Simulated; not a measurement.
**Na+ + HCl (NaHCl+): an exchange reaction of three atoms**

A grid of calculations on Na+ + HCl (the system Na + ClH), charge +1, to see where the energy is lowest and how it rises around there.

Program: an electronic-structure code. Level of theory: RHF/aug-cc-pVTZ. These are calculated values, not measurements.

## 1. Reference run: HCl, relaxed

input.yaml reads:

```yaml
crystal:
  periodic: [false, false, false]
  atoms:
    - { symbol: H, position_ang: [0.0, 0.0, 0.0] }
    - { symbol: Cl, position_ang: [1.33, 0.0, 0.0] }
basis:
  gaussian: { orbitals: aug-cc-pVTZ }
hamiltonian:
  xc: hf
output:
  forces: true
relax:
  f_tol: 0.003
  max_steps: 120
```

Launch:

```bash
dft run input.yaml --threads 1 --pin off --max-ram 2560MiB --backend cpu --events-out ev --progress --plain --runs-dir out
```

Standard output (excerpt; [...] marks lines left out):

```text
Warning: RAYON_NUM_THREADS=1 ignored (pool sized by the plan → 1); use --threads N
[...]
Functional definition: HF
[...]
493 factors; their error is unknown
[...]
mean field -12520.10374846 eV, -460.1053263248 hartree, gradient 2.1e-5 eV, S^2 0.000000; 0 other end points of the search recorded, 0 dependent functions left out
[...]
reference -12520.10374846 eV, -460.1053263248 hartree; 9, 9 occupied and 64, 64 virtual orbitals, 493 factors
relax step   1: F+E_penalty+E_count = -12520.10374846 eV  Δ(F+E_penalty+E_count) = +0.000e0 eV  max|allowed force component| = 1.880e0 eV/Å  Δτ_max = 0.0000 Å  (28 SCF iters, accepted)
[...]
relax step   4: F+E_penalty+E_count = -12520.16588025 eV  Δ(F+E_penalty+E_count) = -6.393e-5 eV  max|allowed force component| = 2.426e-2 eV/Å  Δτ_max = 0.0014 Å  (27 SCF iters, accepted)
[...]
relax step   5: F+E_penalty+E_count = -12520.16588858 eV  Δ(F+E_penalty+E_count) = -8.326e-6 eV  max|allowed force component| = 1.560e-5 eV/Å  Δτ_max = 0.0003 Å  (27 SCF iters, accepted)
493 factors; their error is unknown
mean field -12520.16588858 eV, -460.1076099320 hartree, gradient 7.5e-6 eV, S^2 0.000000; 1 other end points of the search recorded, 0 dependent functions left out
[...]
reference -12520.16588858 eV, -460.1076099320 hartree; 9, 9 occupied and 64, 64 virtual orbitals, 493 factors
Total energy: -12520.16588858 eV, -460.1076099320 hartree
Atom 0 at     0.031278    -0.000000    -0.000000 Å, force     0.000016    -0.000000     0.000000 eV/Å
Atom 1 at     1.298722     0.000000     0.000000 Å, force    -0.000016     0.000000    -0.000000 eV/Å
Dipole moment:    -0.247984    -0.000000    -0.000000 e Å
```

Run time: 3 s. Hardware: 1 thread of Arm Neoverse N1, shared host; peak memory 0.1 GiB.

Step by step:

```csv
step,energy from step 1 (eV),largest force component (eV/Å)
1,0.0000,1.8804
2,-0.0546,0.7034
3,-0.0621,0.0718
4,-0.0621,0.0243
5,-0.0621,0.0000
```

The bond:

```csv
bond,before (Å),after (Å),change (Å)
H1–Cl2,1.330,1.267,-0.063
```

## 2. The grid

The axes are (1) distance Na1–H2: 17 values from 1.576 to 3.976 Å; (2) distance H2–Cl3: 17 values from 1.064 to 3.464 Å.

Nothing else is relaxed (the angle Na1–H2–Cl3 is fixed at 180 degrees). Energies count from Na with charge +1 far from the relaxed HCl (each part in its own basis).

Below, 3 of the grid's runs; all are launched alike.

## 3. Point distance Na1–H2 = 3.976 Å, distance H2–Cl3 = 1.225 Å

input.yaml reads:

```yaml
crystal:
  periodic: [false, false, false]
  atoms:
    - { symbol: Na, position_ang: [-3.976, 0.0, 0.0] }
    - { symbol: H, position_ang: [0.0, 0.0, 0.0] }
    - { symbol: Cl, position_ang: [1.225, 0.0, 0.0] }
total_charge: 1
basis:
  gaussian: { orbitals: aug-cc-pVTZ }
hamiltonian:
  xc: hf
output:
  forces: true
```

Launch:

```bash
dft run input.yaml --threads 1 --pin off --max-ram 2560MiB --backend cpu --events-out ev --progress --plain --runs-dir out
```

Standard output (excerpt; [...] marks lines left out):

```text
Warning: RAYON_NUM_THREADS=1 ignored (pool sized by the plan → 1); use --threads N
[...]
[... 1 set-up line as earlier in the session ...]
[...]
879 factors; their error is unknown
[...]
mean field -16919.37235851 eV, -621.7754658128 hartree, gradient 3.6e-6 eV, S^2 0.000000; 0 other end points of the search recorded, 0 dependent functions left out
[...]
reference -16919.37235851 eV, -621.7754658128 hartree; 14, 14 occupied and 109, 109 virtual orbitals, 879 factors
Total energy: -16919.37235851 eV, -621.7754658128 hartree
Atom 0 at    -3.976000     0.000000     0.000000 Å, force    -0.078630    -0.000000    -0.000000 eV/Å
Atom 1 at     0.000000     0.000000     0.000000 Å, force    -1.477118     0.000000    -0.000000 eV/Å
Atom 2 at     1.225000     0.000000     0.000000 Å, force     1.555748    -0.000000     0.000000 eV/Å
Dipole moment:    -3.319034    -0.000000     0.000000 e Å
```

Run time: 2.3 s. Hardware: 1 thread of Arm Neoverse N1, shared host; peak memory 0.17 GiB.

Energy on the map's scale: 5 kcal/mol.

## 4. Point distance Na1–H2 = 1.576 Å, distance H2–Cl3 = 1.336 Å

input.yaml reads:

```yaml
crystal:
  periodic: [false, false, false]
  atoms:
    - { symbol: Na, position_ang: [-1.576, 0.0, 0.0] }
    - { symbol: H, position_ang: [0.0, 0.0, 0.0] }
    - { symbol: Cl, position_ang: [1.336, 0.0, 0.0] }
total_charge: 1
basis:
  gaussian: { orbitals: aug-cc-pVTZ }
hamiltonian:
  xc: hf
output:
  forces: true
```

Launch:

```bash
dft run input.yaml --threads 1 --pin off --max-ram 2560MiB --backend cpu --events-out ev --progress --plain --runs-dir out
```

Standard output (excerpt; [...] marks lines left out):

```text
Warning: RAYON_NUM_THREADS=1 ignored (pool sized by the plan → 1); use --threads N
[...]
[... 1 set-up line as earlier in the session ...]
[...]
879 factors; their error is unknown
[...]
mean field -16918.23342757 eV, -621.7336108728 hartree, gradient 2.2e-5 eV, S^2 0.000000; 0 other end points of the search recorded, 0 dependent functions left out
[...]
reference -16918.23342757 eV, -621.7336108728 hartree; 14, 14 occupied and 109, 109 virtual orbitals, 879 factors
Total energy: -16918.23342757 eV, -621.7336108728 hartree
Atom 0 at    -1.576000     0.000000     0.000000 Å, force    -2.801922     0.000000     0.000000 eV/Å
Atom 1 at     0.000000     0.000000     0.000000 Å, force     5.315195    -0.000000    -0.000000 eV/Å
Atom 2 at     1.336000     0.000000     0.000000 Å, force    -2.513273     0.000000     0.000000 eV/Å
Dipole moment:    -1.676791    -0.000000    -0.000000 e Å
```

Wall time 2.3 s (1 thread of Arm Neoverse N1, shared host); peak memory 0.18 GiB.

Energy on the map's scale: 31 kcal/mol.

## 5. Point distance Na1–H2 = 2.551 Å, distance H2–Cl3 = 1.735 Å

input.yaml reads:

```yaml
crystal:
  periodic: [false, false, false]
  atoms:
    - { symbol: Na, position_ang: [-2.551, 0.0, 0.0] }
    - { symbol: H, position_ang: [0.0, 0.0, 0.0] }
    - { symbol: Cl, position_ang: [1.735, 0.0, 0.0] }
total_charge: 1
basis:
  gaussian: { orbitals: aug-cc-pVTZ }
hamiltonian:
  xc: hf
output:
  forces: true
```

Launch:

```bash
dft run input.yaml --threads 1 --pin off --max-ram 2560MiB --backend cpu --events-out ev --progress --plain --runs-dir out
```

Standard output (excerpt; [...] marks lines left out):

```text
Warning: RAYON_NUM_THREADS=1 ignored (pool sized by the plan → 1); use --threads N
[...]
[... 1 set-up line as earlier in the session ...]
[...]
879 factors; their error is unknown
[...]
mean field -16917.26501328 eV, -621.6980223040 hartree, gradient 9.2e-6 eV, S^2 0.000000; 0 other end points of the search recorded, 0 dependent functions left out
[...]
reference -16917.26501328 eV, -621.6980223040 hartree; 14, 14 occupied and 109, 109 virtual orbitals, 879 factors
Total energy: -16917.26501328 eV, -621.6980223040 hartree
Atom 0 at    -2.551000     0.000000     0.000000 Å, force    -0.256764    -0.000000     0.000000 eV/Å
Atom 1 at     0.000000     0.000000     0.000000 Å, force     5.800604    -0.000000    -0.000000 eV/Å
Atom 2 at     1.735000     0.000000     0.000000 Å, force    -5.543840     0.000000     0.000000 eV/Å
Dipole moment:    -2.586662    -0.000000    -0.000000 e Å
```

Run time: 2.3 s. Hardware: 1 thread of Arm Neoverse N1, shared host; peak memory 0.18 GiB.

That is 54 kcal/mol from the zero.

## 6. All points together

289 points were computed. Energies in kcal/mol, from Na with charge +1 far from the relaxed HCl (each part in its own basis); the table lists every other line.

```
distance H2–Cl3 (Å) ↓, distance Na1–H2 (Å) →  1.576  1.737  1.972  2.247  2.551  2.879  3.227  3.594  3.976
                                       3.464    208    198    190    187    186    186    186    186    185
                                       3.082    194    184    176    172    171    171    170    170    170
                                       2.715    174    164    156    153    151    150    149    149    148
                                       2.367    148    138    130    126    124    123    122    121    121
                                       2.039    114    105     97     93     91     89     88     87     87
                                       1.735     76     67     60     56     54     52     51     50     49
                                       1.460     42     34     27     23     21     19     18     17     16
                                       1.225     29     21     15     12      9      8      7      6      5
                                       1.064     51     44     38     35     33     31     30     29     29
```

The largest force on an atom (eV/Å) at each point:

```csv
"distance H2–Cl3 (Å) ↓, distance Na1–H2 (Å) →",1.576,1.737,1.972,2.247,2.551,2.879,3.227,3.594,3.976
3.464,4.9,3.4,2.2,1.6,1.4,1.4,1.5,1.5,1.5
3.082,5.4,4.0,2.9,2.3,2.1,2.1,2.1,2.2,2.2
2.715,6.2,4.8,3.7,3.2,3.0,3.0,3.0,3.0,3.0
2.367,7.2,5.8,4.8,4.2,4.1,4.0,4.0,4.1,4.1
2.039,8.2,6.9,5.8,5.3,5.2,5.1,5.1,5.1,5.1
1.735,8.7,7.5,6.5,6.0,5.8,5.7,5.7,5.7,5.7
1.460,7.5,6.2,5.3,4.8,4.6,4.5,4.5,4.4,4.4
1.225,2.8,1.6,1.3,1.4,1.5,1.5,1.5,1.5,1.6
1.064,12.4,12.4,12.5,12.6,12.6,12.6,12.7,12.7,12.7
```

## 7. Summary of results

| quantity | value |
| --- | --- |
| lowest point | distance Na1–H2 = 3.976 Å, distance H2–Cl3 = 1.225 Å, 5 kcal/mol |
| highest computed point | distance Na1–H2 = 1.576 Å, distance H2–Cl3 = 3.464 Å, 203 kcal/mol above the lowest |
| largest force on an atom (eV/Å) | 1.3 at distance Na1–H2 = 1.848 Å, distance H2–Cl3 = 1.225 Å to 12.7 at distance Na1–H2 = 3.976 Å, distance H2–Cl3 = 1.064 Å; 1.6 at the lowest point |
| time for the whole task | 15 min on 1 thread, shared host |

In words: The lowest computed point is at distance Na1–H2 = 3.976 Å, distance H2–Cl3 = 1.225 Å, 5 kcal/mol from Na with charge +1 far from the relaxed HCl (each part in its own basis). It lies at the edge of the scanned range, so the true minimum may lie outside. The highest computed point, distance Na1–H2 = 1.576 Å, distance H2–Cl3 = 3.464 Å, lies 203 kcal/mol above the lowest. The reference is spin-restricted, so regions with a bond pulled apart lie too high.
